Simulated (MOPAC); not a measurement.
**CH3N (methanimine): PM6-DH+**

Aim: the vertical ionisation energy of CH3N (methanimine) at PM6-DH+, from 2 runs. 

The calculation is run with MOPAC 23.2.5.

5 further runs of the same task are left out: 5 set aside as unsound or not needed.

## (1) The molecule

CH3N has 5 atoms, charge 0, and is taken as a singlet. As SMILES, `C=N`. The shape was relaxed beforehand at PM6-DH+.

Bond lengths: C1–N2 1.283 Å, C1–H3 1.093 Å, C1–H4 1.097 Å, N2–H5 1.019 Å. Angles: C1–N2–H5 118.2°, N2–C1–H3 128.5°, N2–C1–H4 118.7°, H3–C1–H4 112.8°.

## (2) The harmonic vibrations at PM6-DH+

Contents of mol.mop:

```
PM6-DH+ FORCE SINGLET THERMO(298,398,100) THREADS=1 AUX(PRECISION=6)

C=N
C     -0.054819 +1    -0.391563 +1     0.039626 +1
N      0.618425 +1     0.666046 +1    -0.234099 +1
H     -1.099288 +1    -0.470812 +1     0.351972 +1
H      0.441886 +1    -1.367215 +1    -0.036041 +1
H      0.149052 +1     1.567439 +1    -0.161160 +1
```

Command:

```console
$ mopac mol.mop
```

mol.out, cut to the lines that bear on the results:

```text
MOPAC v23.2.5
PM6-DH+ CALCULATION RESULTS
[...]
           Empirical Formula: C H3 N  =     5 atoms
      MOLECULAR POINT GROUP   :   Cs
[...]
 DIPOLE           X         Y         Z       TOTAL
 POINT-CHG.    -1.276     0.640    -0.000     1.428
 HYBRID        -0.354     1.005     0.000     1.066
 SUM           -1.630     1.645    -0.000     2.316
          GRADIENT NORM =   0.00443
[...]
          ZERO POINT ENERGY      22.540 KCAL/MOL
[...]
 FREQUENCY           970.02         C 1 -- H 4         +36.2% ( 77.0%)     10.9%
[...]
 FREQUENCY          1064.63         N 2 -- H 5         +72.4% ( 69.9%)      0.0%
[...]
 FREQUENCY          1772.56         C 1 -- N 2         +54.0% ( 99.5%)     99.9%
[...]
 FREQUENCY          2664.55         C 1 -- H 3         +63.5% ( 82.0%)     99.4%
[...]
 FREQUENCY          2732.86         C 1 -- H 4         +62.6% ( 78.4%)     96.8%
[...]
 FREQUENCY          2793.72         N 2 -- H 5         +96.1% ( 98.2%)     99.2%
[...]
   TEMP. (K)   PARTITION FUNCTION   H.O.F.    ENTHALPY  HEAT CAPACITY ENTROPY
                                   KCAL/MOL   CAL/MOLE    CAL/K/MOL  CAL/K/MOL
 298.00  VIB.     0.1024D+01                    72.2659     1.2909     0.2889
         ROT.     0.1926D+04                   888.2803     2.9808    18.0104
         INT.     0.1972D+04                   960.5462     4.2717    18.2993
         TRA.     0.1513D+27                  1480.4672     4.9680    36.0301
         TOT.                       27.026    2441.0133     9.2397    54.3295
 298.00  VIB.     0.1024D+01                    72.2659     1.2909     0.2889
         ROT.     0.1926D+04                   888.2803     2.9808    18.0104
[...]
           FORCE CONSTANT IN CARTESIAN COORDINATES (Millidynes/A)
    ATOM   CHEMICAL       X               Y               Z
   NUMBER   SYMBOL  FORCE CONSTANT  FORCE CONSTANT  FORCE CONSTANT
      1       C       14.165886        6.312168        2.281358
      2       N       13.413872        4.722082        0.986696
      3       H        2.130543        2.643470        0.357338
      4       H        1.695943        3.172298        0.379183
      5       H        1.870958        3.271171        0.415868
[...]
 * JOB ENDED NORMALLY *
[...]
```

Run time: 0.06 s. Hardware: 1 thread of Arm Neoverse V1, shared host.

## (3) The doublet cation: the energy at PM6-DH+

Contents of input.mop:

```
PM6-DH+ UHF 1SCF DISP CHARGE=1 DOUBLET AUX(PRECISION=9) THREADS=1


C     -0.054819 1    -0.391563 1     0.039626 1
N      0.618425 1     0.666046 1    -0.234099 1
H     -1.099288 1    -0.470812 1     0.351972 1
H      0.441886 1    -1.367215 1    -0.036041 1
H      0.149052 1     1.567439 1    -0.161160 1
```

Command:

```console
$ mopac input.mop
```

input.out, cut to the lines that bear on the results:

```text
MOPAC v23.2.5
PM6-DH+ CALCULATION RESULTS
[...]
           Empirical Formula: C H3 N  =     5 atoms
      MOLECULAR POINT GROUP   :   Cs
[...]
     SCF FIELD WAS ACHIEVED
[...]
                              SUM =        252.54292 KCAL/MOL = FINAL HEAT OF FORMATION
          TOTAL ENERGY            =       -332.03081 EV
          ELECTRONIC ENERGY       =       -756.47428 EV
          CORE-CORE REPULSION     =        424.44347 EV
          COSMO AREA              =         65.87 SQUARE ANGSTROMS
          COSMO VOLUME            =         47.47 CUBIC ANGSTROMS
          IONIZATION POTENTIAL    =         19.914914 EV
          ALPHA SOMO LUMO (EV)    =        -19.915 -7.353
          BETA  SOMO LUMO (EV)    =        -20.116 -9.429
          NO. OF ALPHA ELECTRONS  =          6
          NO. OF BETA  ELECTRONS  =          5
          MOLECULAR WEIGHT        =         29.0414         POINT GROUP:  Cs
[...]
                             CARTESIAN COORDINATES
   1    C       -0.054819000    -0.391563000     0.039626000
   2    N        0.618425000     0.666046000    -0.234099000
   3    H       -1.099288000    -0.470812000     0.351972000
   4    H        0.441886000    -1.367215000    -0.036041000
   5    H        0.149052000     1.567439000    -0.161160000
           Empirical Formula: C H3 N  =     5 atoms
      MOLECULAR POINT GROUP   :   Cs
[...]
              NET ATOMIC CHARGES AND DIPOLE CONTRIBUTIONS
  ATOM NO.   TYPE          CHARGE      No. of ELECS.   s-Pop       p-Pop
    1          C          -0.102155        4.1022     1.16852     2.93363
    2          N           0.221513        4.7785     1.50354     3.27495
    3          H           0.296198        0.7038     0.70380
    4          H           0.273593        0.7264     0.72641
    5          H           0.310850        0.6891     0.68915
 DIPOLE           X         Y         Z       TOTAL
 POINT-CHG.    -1.315     0.055     0.382     1.370
 HYBRID         0.106     0.203    -0.046     0.234
 SUM           -1.209     0.258     0.336     1.281
[...]
                    (S**2)  =    0.838602
[...]
 * JOB ENDED NORMALLY *
[...]
```

Wall time 0.02 s (1 thread of Arm Neoverse V1, shared host).

## (4) Results

Level: PM6-DH+.

```
                                          quantity           value
                 run 2, PM6-DH+: heat of formation   27.0 kcal/mol
        run 2, PM6-DH+: lowest harmonic wavenumber        970 cm⁻¹
       run 2, PM6-DH+: highest harmonic wavenumber       2794 cm⁻¹
                 run 2, PM6-DH+: zero-point energy     94.3 kJ/mol
                      doublet cation: total energy    -12.20191 Eh
        doublet cation: HOMO energy (over α and β)       -19.91 eV
        doublet cation: LUMO energy (over α and β)        -9.43 eV
                 doublet cation: dispersion energy    -0.05 kJ/mol
                 doublet cation: heat of formation  252.5 kcal/mol
                              doublet cation: ⟨S²⟩           0.839
vertical ionisation energy (to the doublet cation)        9.779 eV
```

The vertical ionisation energy comes to 9.78 eV (944 kJ/mol). All 9 modes (run 2, PM6-DH+) are real, so the shape is a minimum at this level.
